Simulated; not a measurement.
Cost and result for the atomization energy of C₄H₄O₂ (`C#CC(=O)OC`) (10 atoms, 9 bonds).

```xyz
10

C     1.593   -1.346   -2.030
C     1.000   -0.932   -1.074
C     0.310   -0.486    0.116
O     0.378   -1.042    1.178
O    -0.401    0.615   -0.125
C    -1.115    1.125    1.000
H     2.121   -1.714   -2.879
H    -0.425    1.385    1.804
H    -1.825    0.384    1.369
H    -1.636    2.009    0.641
```

Charge 0, multiplicity 1. The structure was optimised at the PBE0-D4/def2-TZVP level. Program: an electronic-structure code. All runs use 4 threads of an Intel Xeon Platinum 8488C on a shared host. Times are those of one run each, without the atoms' runs, and a repeat can differ threefold. Electronic energies, without spin–orbit coupling; frozen cores. CCSD(T)/CBS adds CCSD(T) − MP2 in def2-TZVPP to the MP2 limit, and its time is that of the two runs behind it. T1 = 0.016. B3LYP takes the VWN-RPA correlation (the form of Gaussian; ORCA's B3LYP/G). HSE06 is the plane-wave form, built on full-range PBE exchange.

CCSD(T)/CBS is a level of theory with its own doubt, some kJ/mol a heavy atom from the limit and from the frozen cores, so smaller differences don't rank the functionals.

| level | functions | wall time |
| --- | --- | --- |
| LDA (SPW92)/def2-TZVPP | 242 | 0.65 s |
| revPBE-D4/def2-TZVPP | 242 | 1 s |
| PBE0-D4/def2-TZVPP | 242 | 1.3 s |
| BHLYP-D4/def2-TZVPP | 242 | 1.4 s |
| HSE06-D4/def2-TZVPP | 242 | 1.5 s |
| r2SCANh-D4/def2-TZVPP | 242 | 1.9 s |
| B3LYP-D4/def2-TZVPP (with forces) | 242 | 2.1 s |
| CCSD(T)/def2-SVP | 104 | 2.8 s |
| PBE-QIDH/def2-TZVPP | 242 | 2.8 s |
| B97M-V/def2-TZVPP | 242 | 3 s |
| MP2/def2-QZVPP | 462 | 12 s |
| CCSD(T)/def2-TZVPP | 242 | 58 s |
| CCSD(T)/CBS(def2) | – | 69 s |

Problem. What atomization energy does each give, and how far from CCSD(T)/CBS? (Estimate.)

Solution. The program gave:
```
                            level  atomization (kJ/mol)  difference from CCSD(T)/CBS  per bond
           LDA (SPW92)/def2-TZVPP                5281.9                        812.2      90.3
             revPBE-D4/def2-TZVPP                4527.0                         57.3       6.4
               PBE0-D4/def2-TZVPP                4517.5                         47.8       5.3
              BHLYP-D4/def2-TZVPP                4264.5                       -205.2     -22.8
              HSE06-D4/def2-TZVPP                4522.4                         52.7       5.9
            r2SCANh-D4/def2-TZVPP                4456.2                        -13.5      -1.5
B3LYP-D4/def2-TZVPP (with forces)                4478.9                          9.2       1.0
                 CCSD(T)/def2-SVP                4277.6                       -192.1     -21.3
              PBE-QIDH/def2-TZVPP                4459.5                        -10.2      -1.1
                B97M-V/def2-TZVPP                4484.7                         15.0       1.7
                   MP2/def2-QZVPP                4577.4                        107.7      12.0
               CCSD(T)/def2-TZVPP                4348.3                       -121.4     -13.5
                CCSD(T)/CBS(def2)                4469.7                          0.0       0.0
```

From r2SCAN to r2SCAN0 (25 % exact exchange), in def2-TZVPP and without D4, the atomization energy moves by −124.3 kJ/mol: exact exchange takes away binding that semilocal exchange gives to molecules. Leaving LDA and LC-ωPBE aside and taking each functional with its dispersion term where it has one, the values, not all of them listed here, spread over 409.6 kJ/mol, from BHLYP-D4 to PBE-D4. LDA lies +625.2 kJ/mol from PBE without D4, its usual overbinding. In def2-TZVPP, CCSD(T) changes the Hartree–Fock value by +1248.0 kJ/mol (the triples alone add +99.7 kJ/mol) and MP2 changes it by +1405.6 kJ/mol; breaking electron pairs costs correlation energy, which Hartree–Fock lacks.
